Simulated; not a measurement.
Y3Os: from a trial structure to a relaxed crystal

Theory: DFT PBE, scalar-relativistic, plane waves, PAW. Cutoff 420 eV, Γ-centred k mesh, Gaussian smearing, no spin polarisation in the final step.

Y3Os was placed on the TiAl3 (D0_22) structure type (I4/mmm, No. 139), with Os in place of Ti, Y in place of Al, at a guessed volume.

```xyz
4
Lattice="-2.2933 2.2933 5.1226 2.2933 -2.2933 5.1226 2.2933 2.2933 -5.1226" Properties=species:S:1:pos:R:3 pbc="T T T"
Y     0.0000    0.0000    5.1226
Y     2.2933    0.0000    2.5613
Y     0.0000    2.2933    2.5613
Os    0.0000    0.0000    0.0000
```

Cell and atoms relax at zero pressure; the relaxation can't lower the symmetry of the start. After a coarse first stage the cell is made exact in the group found at 0.06 Å.

The zero of energy is the elements' standard structures at the same level; no fitted shifts are applied.

Task: Describe the relaxed structure.

Result: It keeps I4/mmm (No. 139). The result has the TiAl3 (D0_22) structure. Conventional cell: a = 4.420 Å, c = 9.914 Å. Y on Wyckoff site b (1 atom of the primitive cell) is coordinated by 4 Os at 3.13 Å and 8 Y at 3.32 Å; Y on Wyckoff site d (2 atoms of the primitive cell) has 4 Y at 3.13 Å, 4 Os at 3.32 Å and 4 Y at 3.32 Å; around Os lie 4 Y at 3.13 Å and 8 Y at 3.32 Å.

Space group I4/mmm (No. 139). a = 4.420 Å, b = 4.420 Å, c = 9.914 Å, α = 90.00°, β = 90.00°, γ = 90.00°
```tsv
atom	site	symmetry	x	y	z
Y	2b	4/mmm	0.5000	0.5000	0.0000
Y	4d	-4m2	0.5000	0.0000	0.2500
Os	2a	4/mmm	0.0000	0.0000	0.0000
```

Task: What are its volume, energy, density and gap?

Result: The volume per atom is 24.21 Å³, the density is 7.84 g/cm³ and the energy over the elements is 0.23 eV/atom. The gap on the 14×14×14 mesh is 0 eV (a metal).

The final run used a 14×14×14 mesh on its 4-atom cell and 0.10 eV smearing. For metals, differences of a few meV/atom aren't resolved. Spin–orbit coupling is left out. Symmetry constrained the relaxation, so the result can be a saddle point. The steps took of the order of 4 core-minutes in all.